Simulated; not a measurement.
Input file:

```yaml
crystal:
  periodic: [false, false, false]
  atoms:
    - {symbol: Si, position_ang: [0.000000, 0.000000, 0.000000]}
    - {symbol: F, position_ang: [0.000000, 0.000000, 1.891000]}
basis:
  gaussian: {orbitals: cc-pVDZ}
total_charge: 1
magnetization: {spin_polarized: false}
correlation: {method: ccsdtq, electrons: outside_noble_gas}
```

```sh
$ dft run in.yaml --threads 1 --pin off --events-out ev --progress --plain --max-ram 2393MiB
```

The program prints:

```
547 factors; integrals over basis functions are off by at most 9.0e-8 eV
mean field evaluation 1: about -10549.2250 eV, gradient 7.2e1 eV
mean field evaluation 2: about -10549.2262 eV, gradient 7.2e1 eV
mean field evaluation 4: about -10559.0539 eV, gradient 7.0e0 eV
mean field evaluation 8: about -10559.2729 eV, gradient 6.4e-1 eV
mean field evaluation 16: about -10549.2250 eV, gradient 7.2e1 eV
mean field -10559.27777912 eV, -388.0463010470 hartree, gradient 2.1e-6 eV, S^2 0.000000; 0 other end points of the search recorded, 0 dependent functions left out
6 core orbitals not correlated: weight in the atoms' cores, before any rotation towards them, 1.000 or more for the frozen orbitals, at most 0.000 for the correlated occupied ones
reference -10559.27777912 eV, -388.0463010470 hartree; 5, 5 occupied and 21, 21 virtual orbitals, 547 factors
second order -7.05367155 eV of doubles, -0.00000000 eV of singles
cycle   1  -6.91812550 eV  change    1.4e-1 eV  update   1.5e-1
cycle   2  -7.35353352 eV  change   -4.4e-1 eV  update   1.2e-1
cycle   3  -7.62264572 eV  change   -2.7e-1 eV  update   5.5e-2
cycle   4  -7.66893109 eV  change   -4.6e-2 eV  update   4.3e-2
cycle   5  -7.64843148 eV  change    2.0e-2 eV  update   1.7e-2
cycle   6  -7.66019155 eV  change   -1.2e-2 eV  update   2.8e-2
cycle   7  -7.67875714 eV  change   -1.9e-2 eV  update   1.4e-2
cycle   8  -7.67394912 eV  change    4.8e-3 eV  update   1.4e-2
cycle   9  -7.67316659 eV  change    7.8e-4 eV  update   8.5e-3
cycle  10  -7.67312540 eV  change    4.1e-5 eV  update   3.2e-3
cycle  11  -7.67304749 eV  change    7.8e-5 eV  update   1.7e-3
cycle  12  -7.67306508 eV  change   -1.8e-5 eV  update   9.6e-4
cycle  13  -7.67302196 eV  change    4.3e-5 eV  update   5.1e-4
cycle  14  -7.67302454 eV  change   -2.6e-6 eV  update   2.3e-4
cycle  15  -7.67303263 eV  change   -8.1e-6 eV  update   1.5e-4
cycle  16  -7.67302762 eV  change    5.0e-6 eV  update   9.5e-5
cycle  17  -7.67301778 eV  change    9.8e-6 eV  update   1.2e-5
cycle  18  -7.67301742 eV  change    3.6e-7 eV  update   1.4e-5
cycle  19  -7.67301889 eV  change   -1.5e-6 eV  update   3.7e-6
cycle  20  -7.67301937 eV  change   -4.8e-7 eV  update   3.0e-6
cycle  21  -7.67301943 eV  change   -6.2e-8 eV  update   1.9e-6
cycle  22  -7.67301959 eV  change   -1.7e-7 eV  update   1.3e-6
cycle  23  -7.67301968 eV  change   -8.7e-8 eV  update   2.6e-7
Total energy: -10566.95079880 eV, -388.3282793194 hartree
```

The T1 diagnostic is 0.034.

Ran on 1 thread of Arm Neoverse V2, shared host: 50 s wall, 0.41 GiB peak host memory.
